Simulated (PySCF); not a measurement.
Isomers of C4H8O.

All values: CAM-B3LYP/def2-SVPD (PySCF) at PBE0-D3(BJ)/def2-SVP geometries, gas phase, one conformer each. Core orbitals are frozen in the response; Δα² is half the sum of the squared differences of the principal polarisabilities.

(1) Rank by polarisability anisotropy Δα, lowest first.
A. `[CH2:1]1[CH2:2][CH2:3][O:4][CH2:5]1` with C5–C1–C2–C3 37°, C1–C2–C3–O4 -30°, C2–C3–O4–C5 10°, C3–O4–C5–C1 14°
B. `[CH3:1][CH2:2][C:3]([CH3:4])=[O:5]` with C1–C2–C3–C4 178° (2-butanone)
C. `[CH2:1]=[CH:2][C@@H:3]([CH3:4])[OH:5]` with C1–C2–C3–C4 -133°, C2–C3–O5–H -63°
D. `[CH3:1]/[CH:2]=[CH:3]\[CH2:4][OH:5]` with C2–C3–C4–O5 -128°, C3–C4–O5–H 56° ((Z)-2-buten-1-ol)
E. `[CH2:1]=[C:2]([CH3:3])[O:4][CH3:5]` with C1–C2–O4–C5 0°
F. `[CH3:1][O:2][CH:3]1[CH2:4][CH2:5]1` with C1–O2–C3–C4 -152°

(2) Rank by dipole moment, highest first.
A. `[CH3:1][O:2][CH:3]1[CH2:4][CH2:5]1` with C1–O2–C3–C4 -152°
B. `[CH3:1]/[CH:2]=[CH:3]\[CH2:4][OH:5]` with C2–C3–C4–O5 -128°, C3–C4–O5–H 56° ((Z)-2-buten-1-ol)
C. `[CH2:1]1[CH2:2][CH2:3][O:4][CH2:5]1` with C5–C1–C2–C3 37°, C1–C2–C3–O4 -30°, C2–C3–O4–C5 10°, C3–O4–C5–C1 14°
D. `[CH2:1]=[C:2]([CH3:3])[O:4][CH3:5]` with C1–C2–O4–C5 0°
E. `[CH2:1]=[CH:2][C@@H:3]([CH3:4])[OH:5]` with C1–C2–C3–C4 -133°, C2–C3–O5–H -63°
F. `[CH3:1][CH2:2][C:3]([CH3:4])=[O:5]` with C1–C2–C3–C4 178°

## Answers

(1) A (1.18 Å³), F (1.72 Å³), B (2.13 Å³), E (2.65 Å³), C (2.94 Å³), D (3.61 Å³).

(2) F (3.03 D), B (2.11 D), C (1.87 D), E (1.62 D), A (1.26 D), D (0.56 D).

All values together:

```tsv
SMILES	μ (D)	HOMO (eV)	LUMO (eV)	α (Å³)	Δα (Å³)	ΔSCF removal energy (eV)
CC(C)C=O	2.93	-8.91	0.40	7.85	1.75	9.93
OC1CCC1	1.57	-9.12	1.22	7.68	1.13	10.09
C/C=C\CO	2.11	-8.63	1.07	8.41	3.61	–
C=CCOC	1.28	-8.82	1.21	8.45	3.83	9.69
COC1CC1	1.26	-8.69	1.50	7.78	1.72	9.57
C=C(C)OC	0.56	-7.89	1.39	8.29	2.65	8.77
C=C[C@@H](C)O	1.62	-8.93	1.09	8.25	2.94	–
CCC(C)=O	3.03	-8.75	0.77	7.84	2.13	9.66
C1CCOC1	1.87	-8.55	1.34	7.52	1.18	9.52
```

Conformers: `[CH3:1][CH:2]([CH3:3])[CH:4]=[O:5]` with C1–C2–C4–O5 0°; `[OH:1][CH:2]1[CH2:3][CH2:4][CH2:5]1` with H–O1–C2–C3 176°, O1–C2–C3–C4 143°, C2–C3–C4–C5 -21°, C3–C4–C5–C2 20°, O1–C2–C5–C4 -139°; `[CH3:1]/[CH:2]=[CH:3]\[CH2:4][OH:5]` with C2–C3–C4–O5 -128°, C3–C4–O5–H 56°; `[CH2:1]=[CH:2][CH2:3][O:4][CH3:5]` with C1–C2–C3–O4 -132°, C2–C3–O4–C5 -178°; `[CH3:1][O:2][CH:3]1[CH2:4][CH2:5]1` with C1–O2–C3–C4 -152°; `[CH2:1]=[C:2]([CH3:3])[O:4][CH3:5]` with C1–C2–O4–C5 0°; `[CH2:1]=[CH:2][C@@H:3]([CH3:4])[OH:5]` with C1–C2–C3–C4 -133°, C2–C3–O5–H -63°; `[CH3:1][CH2:2][C:3]([CH3:4])=[O:5]` with C1–C2–C3–C4 178°; `[CH2:1]1[CH2:2][CH2:3][O:4][CH2:5]1` with C5–C1–C2–C3 37°, C1–C2–C3–O4 -30°, C2–C3–O4–C5 10°, C3–O4–C5–C1 14°.

A dash marks a removal energy that wasn't run or isn't settled.

Task: By how much does the ΔSCF value exceed −ε(HOMO) over the species that have both?

Result: By 0.87 to 1.02 eV, 0.93 eV on average, over 7 species.

Cost: 9 timed runs behind this (TDDFT CAM-B3LYP/def2-SVPD; inputs of 13 atoms) took 24 s to 2 min of wall time each (median 42 s), on one thread of Arm Neoverse N1 (where recorded). Some hosts were shared with other jobs.
